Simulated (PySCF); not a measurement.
Homolysis of single bonds, series C F-H. All species are isolated molecules in the gas phase. Strings in code marks are SMILES.

The numbers are results of PBE-D3(BJ)/def2-TZVP // B3LYP-D3(BJ)/def2-TZVP (PySCF 2.14.0), not measurements. 

```csv
species,dipole moment (D)
whole molecule (`C(F)(F)(F)F`),[?]
radical fragment (`F[C](F)F`),0.12
whole molecule (`FC(F)F`),1.47
radical fragment (`F[CH]F`),1.23
radical fragment (`[CH2]F`),1.19
whole molecule (`CF`),1.74
```

### Question
Complete the blanks.

### Answer

- whole molecule (`C(F)(F)(F)F`), dipole moment (D): 0.00
